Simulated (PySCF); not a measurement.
The scaffold ethyl-X carries different groups X. Isolated molecules, 0 K electronic values unless said otherwise. One relaxed conformer stands for each flexible species; it need not be the lowest. Strings in code marks are SMILES.

The four lowest singlet excitations (Tamm–Dancoff). Method: PBE-D3(BJ)/def2-TZVP // B3LYP-D3(BJ)/def2-TZVP run with PySCF. Excitations are Tamm–Dancoff values on a coarser integration grid. The basis has no diffuse functions, so Rydberg states are missing or too high.

```
state  energy (eV)  wavelength (nm)  oscillator strength
-----  -----------  ---------------  -------------------
S1            6.24              199                0.000
S2            6.40              194                0.036
S3            6.63              187                0.000
S4            6.71              185                0.002
```

### Question
Which member gives these states?
A. `CC#CCC`
B. `CCOC` (C–C–O–C torsion 73°)
C. `C#CCC`
D. `CC[S@](C)=O` (C–C–S–O torsion 44°)

### Answer
A, `CC#CCC`
